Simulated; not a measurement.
# CH6NSi with multiplicity 2: molecular dynamics, part 2 of 2

The plan is to follow the molecule's vibrations and see whether its bonds hold. The start is relaxed first. Runs: 150 steps of 0.5 fs at constant energy (fourth-order Milne integrator), with velocities drawn for 700 K; 150 steps of 0.5 fs at constant energy, with velocities drawn for 700 K. SMILES of the start: [CH2][SiH2]N.

UKS PBE-D4/6-31G*.

## 9. What the atoms did

One step in 6; energies are changes from step 0:

| time (fs) | T (K) | potential energy change (meV/atom) | total energy change (meV/atom) |
| --- | --- | --- | --- |
| 0.0 | 700 | 0.0 | 0.00 |
| 3.0 | 621 | 8.3 | 0.36 |
| 6.0 | 523 | 18.2 | 0.38 |
| 9.0 | 595 | 10.8 | 0.29 |
| 12.0 | 510 | 19.6 | 0.45 |
| 15.0 | 595 | 10.6 | 0.05 |
| 18.0 | 384 | 32.3 | 0.53 |
| 21.0 | 715 | -1.4 | 0.11 |
| 24.0 | 554 | 15.1 | 0.47 |
| 27.0 | 486 | 21.9 | 0.31 |
| 30.0 | 399 | 30.7 | 0.38 |
| 33.0 | 609 | 9.2 | 0.08 |
| 36.0 | 512 | 19.1 | 0.20 |
| 39.0 | 447 | 25.8 | 0.40 |
| 42.0 | 608 | 9.5 | 0.22 |
| 45.0 | 423 | 28.4 | 0.56 |
| 48.0 | 652 | 4.9 | 0.06 |
| 51.0 | 492 | 21.3 | 0.46 |
| 54.0 | 687 | 1.4 | 0.08 |
| 57.0 | 516 | 18.8 | 0.32 |
| 60.0 | 375 | 33.2 | 0.49 |
| 63.0 | 527 | 17.6 | 0.22 |
| 66.0 | 456 | 25.0 | 0.41 |
| 69.0 | 601 | 10.0 | 0.08 |
| 72.0 | 557 | 14.6 | 0.32 |
| 75.0 | 590 | 11.3 | 0.27 |

time (fs), T (K) and a bar:
```
      0.0        700 ############################
      3.5        669 #########################
      6.5        458 ########
     10.0        724 ##############################
     13.0        425 ######
     16.5        471 #########
     19.5        544 ###############
     23.0        599 ####################
     26.0        606 ####################
     29.5        354 
     32.5        629 ######################
     36.0        512 #############
     39.0        447 ########
     42.5        642 #######################
     45.5        408 ####
     49.0        581 ##################
     52.0        588 ###################
     55.5        512 #############
     58.5        566 #################
     62.0        420 #####
     65.0        548 ################
     68.5        581 ##################
     71.5        533 ##############
     75.0        590 ###################
```

## 10. Frames from the trajectory

Positions (Å) and forces (eV/Å):

```xyz
9
time_fs=9.5 T=672 dE=0.0263
C    -0.868    0.634   -1.167   -2.322    0.331    0.983
Si    0.517    0.160   -0.091    0.332   -0.665    0.079
N     0.235   -0.982    1.228   -0.314    0.416    0.014
H    -0.845    0.842   -2.231   -0.025    0.006   -0.371
H    -1.887    0.827   -0.646    1.316   -0.176   -0.980
H     0.868    1.467    0.575    0.496   -0.193    0.097
H     1.471   -0.547   -1.036    0.255    0.380    0.300
H    -0.210   -1.882    0.939    0.187    0.850    0.695
H    -0.152   -0.525    2.089    0.077   -0.948   -0.818
9
time_fs=19.0 T=471 dE=0.2109
C    -0.864    0.668   -1.146   -3.927   -0.851    1.176
Si    0.521    0.161   -0.115    0.097   -0.333    1.708
N     0.231   -0.977    1.268   -1.249   -0.608    0.075
H    -0.883    0.945   -2.179    0.250    0.344   -0.954
H    -1.991    0.439   -0.767    2.397    0.627   -0.753
H     1.121    1.429    0.444    0.088   -0.221    0.200
H     1.478   -0.460   -1.023    0.714   -0.475   -0.310
H    -0.141   -1.946    1.055    0.785    1.056   -0.374
H    -0.433   -0.712    2.040    0.845    0.462   -0.768
9
time_fs=28.0 T=357 dE=0.3144
C    -0.952    0.689   -1.152   -1.234   -1.997    2.233
Si    0.538    0.147   -0.104    1.026   -0.396    0.080
N     0.215   -0.954    1.275    0.077    0.027   -1.233
H    -0.760    1.085   -2.116   -0.173    0.632   -1.301
H    -2.019    0.217   -0.913    2.108    1.161   -0.672
H     1.420    1.249    0.450   -0.560    0.276   -0.048
H     1.700   -0.513   -0.972   -1.126    0.124    0.387
H     0.125   -1.939    0.891   -0.543    1.225    1.123
H    -0.528   -0.584    1.911    0.426   -1.052   -0.568
9
time_fs=37.5 T=513 dE=0.1720
C    -0.987    0.673   -1.136    0.096   -1.059    0.759
Si    0.570    0.128   -0.086   -1.642    1.185   -0.836
N     0.221   -0.896    1.227   -2.041   -2.897    1.830
H    -0.846    1.298   -1.999    0.218    0.694   -0.630
H    -2.022    0.210   -1.174    1.086    0.251    0.456
H     1.360    1.286    0.444   -0.180    0.260   -0.162
H     1.466   -0.668   -0.889    0.756   -0.530   -0.831
H     0.115   -1.942    1.047    0.739    1.434   -0.243
H    -0.670   -0.766    1.771    0.968    0.663   -0.345
9
time_fs=47.0 T=586 dE=0.1043
C    -0.945    0.650   -1.115    1.730    0.980    0.162
Si    0.572    0.128   -0.099   -0.908   -0.198   -1.372
N     0.179   -0.902    1.239    0.031   -0.402    0.062
H    -0.933    1.566   -1.736    0.012   -0.202    0.188
H    -1.859    0.122   -1.157   -1.296   -0.872   -0.050
H     1.142    1.468    0.298    0.432   -0.288   -0.022
H     1.368   -0.844   -1.024    0.088    0.768    0.554
H     0.377   -1.918    1.020   -0.929    1.312    0.792
H    -0.688   -0.611    1.749    0.840   -1.098   -0.315
9
time_fs=56.0 T=474 dE=0.2095
C    -0.883    0.634   -1.091    1.662    3.751   -0.427
Si    0.548    0.129   -0.139    0.885   -0.383    0.709
N     0.156   -0.891    1.253   -0.537   -1.799    0.726
H    -1.031    1.736   -1.371    0.008   -1.499    0.173
H    -1.680    0.015   -1.124   -3.190   -2.036   -0.508
H     1.210    1.458    0.150    0.181   -0.258    0.358
H     1.509   -0.688   -0.969    0.022   -0.061    0.176
H     0.349   -1.942    1.229    0.014    1.808   -0.303
H    -0.693   -0.808    1.871    0.954    0.477   -0.905
9
time_fs=65.5 T=502 dE=0.1818
C    -0.887    0.644   -1.088   -0.657    3.013   -0.040
Si    0.548    0.117   -0.157    1.329   -0.209    1.786
N     0.142   -0.881    1.261   -0.043   -0.787   -0.059
H    -1.267    1.741   -1.089    0.763   -1.584   -0.112
H    -1.665   -0.025   -1.318   -1.232   -1.190   -0.577
H     1.398    1.291    0.242   -0.360    0.382    0.145
H     1.649   -0.601   -0.832   -0.014   -0.703   -0.510
H     0.487   -1.889    1.264   -0.910    1.617    0.170
H    -0.699   -0.680    1.863    1.125   -0.538   -0.803
9
time_fs=75.0 T=590 dE=0.1021
C    -0.972    0.671   -1.106    0.148    0.707    0.491
Si    0.589    0.097   -0.131    0.148    0.144   -0.966
N     0.147   -0.850    1.229   -0.891   -1.634    1.615
H    -1.402    1.736   -0.943    0.554   -1.661   -0.401
H    -1.607   -0.061   -1.669    0.338    0.631    0.339
H     1.324    1.315    0.408   -0.110   -0.044   -0.470
H     1.595   -0.857   -0.917   -0.818    0.862    0.447
H     0.479   -1.848    1.349   -0.681    1.467   -0.171
H    -0.691   -0.614    1.834    1.312   -0.473   -0.885
```

Reading of run 2. The temperature starts at 700 K and averages 534 K in the second half, where it ranges from 340 to 699 K. The total energy strays from its start by at most 0.64 meV/atom, 1.2 % of the mean kinetic energy, which is good for a step of 0.5 fs. The bonding pattern survives the run.

## 11. What came out

This closing draws on all 2 parts.

| quantity | value |
| --- | --- |
| relaxation of the start | 7 moves, 0.600 eV lower |
| run 1: length | 150 steps of 0.5 fs |
| run 1: temperature, first and last step | 700 and 415 K |
| run 1: temperature, second half | mean 366 K, from 222 to 468 K |
| run 1: potential energy, second half | +34 meV/atom from this run's first step |
| run 1: largest change of the total energy | 0.04 meV/atom |
| run 1: bonds formed or broken | 0 |
| run 2: length | 150 steps of 0.5 fs |
| run 2: temperature, first and last step | 700 and 590 K |
| run 2: temperature, second half | mean 534 K, from 340 to 699 K |
| run 2: potential energy, second half | +17 meV/atom from this run's first step |
| run 2: largest change of the total energy | 0.64 meV/atom |
| run 2: bonds formed or broken | 0 |

What this shows: Mean temperatures of the second halves: 366 K, 534 K. No bond formed or broke in any run. Averages from a run of 75 fs with 9 atoms are rough. The nuclei move classically, without zero-point motion, which matters most for hydrogen.

Wall time of the runs with 9 atoms in the input: PBE-D4/6-31G* relaxation, 25 s; PBE-D4/6-31G* dynamics (2 runs), 6.6 min each. They ran on one thread of Arm Neoverse V1. Launch command: `dft run input.yaml --threads 1 --pin off --max-ram 2048MiB --backend cpu --events-out ev --progress --plain --runs-dir out`. Each time covers all that its run computed. The hosts were shared with other jobs. The program was a development build.
